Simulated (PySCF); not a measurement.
Simulated absorption spectrum

C4H5F.
SMILES: `C=C=CCF`

Computed with TDDFT PBE0/def2-SVPD, vertical, gas phase, core orbitals frozen in the response (PySCF). Geometry: GFN2-xTB, one conformer, isolated molecule. Torsions of this conformer, `[CH2:1]=[C:2]=[CH:3][CH2:4][F:5]`: C2–C3–C4–F5 -125°.

Computed states:

| state | E (eV) | f |
| --- | --- | --- |
| S1 | 5.96 | 0.0003 |
| S2 | 6.21 | 0.0001 |
| S3 | 7.20 | 0.026 |
| S4 | 7.48 | 0.0069 |
| S5 | 7.57 | 0.201 |
| S6 | 7.89 | 0.810 |

Broadening: Gaussians 0.5 eV wide at half height, area fixed by f = 4.319×10⁻⁹ ∫ε dν̃. The width is an assumption, not a result. The curve ends short of the highest state used, and states not computed would add to its high-energy end.

(1) Give the broadened spectrum and its maxima.

(2) On this curve, what absorbance would a 10⁻⁵ mol/L sample give at 193 nm over a 1 cm path?

(3) Coming from long wavelengths, where does ε first pass 100 L mol⁻¹ cm⁻¹?

## Answers

(1) 
| λ (nm) | ε (L mol⁻¹ cm⁻¹) |
| --- | --- |
| 170.1 | 6876 |
| 171.7 | 4706 |
| 173.3 | 3201 |
| 174.8 | 2221 |
| 176.4 | 1489 |
| 178.0 | 978 |
| 179.6 | 621 |
| 181.1 | 390 |
| 182.7 | 226 |
| 184.3 | 124 |
| 185.9 | 65 |
| 187.4 | 34 |
| 189.0 | 17 |
| 190.6 | 9 |
| 192.1 | 7 |
| 193.7 | 7 |
| 195.3 | 8 |
| 196.9 | 10 |
| 198.4 | 12 |
| 200.0 | 15 |
| 201.6 | 17 |
| 203.2 | 19 |
| 204.7 | 20 |
| 206.3 | 21 |
| 207.9 | 21 |
| 209.4 | 20 |
| 211.0 | 18 |
| 212.6 | 16 |
| 214.2 | 14 |
| 215.7 | 11 |
| 217.3 | 9 |
| 218.9 | 7 |
| 220.5 | 5 |
| 222.0 | 4 |
| 223.6 | 3 |
| 225.2 | 2 |
| 226.7 | 1 |
| 228.3 | 1 |
| 229.9 | 0 |
| 231.5 | 0 |
| 233.0 | 0 |
| 234.6 | 0 |
| 236.2 | 0 |
| 237.8 | 0 |

Maxima: 207 nm (6.00 eV), ε about 21, made up of S1 (86%) and S2 (14%) (ε in L mol⁻¹ cm⁻¹; maxima over ε = 5, shares over 10%). At its high-energy end, 7.29 eV, the curve is still rising (ε about 6900, from S3, S5 and S6).

(2) 193 nm is 6.424 eV, where ε is about 6.6 L mol⁻¹ cm⁻¹, so A = ε c l ≈ 6.6e-05 (Beer–Lambert, with the gas-phase spectrum and the assumed width).

(3) At about 185 nm (6.71 eV), 0.74 eV above S1.

On Arm Neoverse V1, one thread (shared host), this took 9.2 s of wall time and 0.62 GiB of memory at its peak.
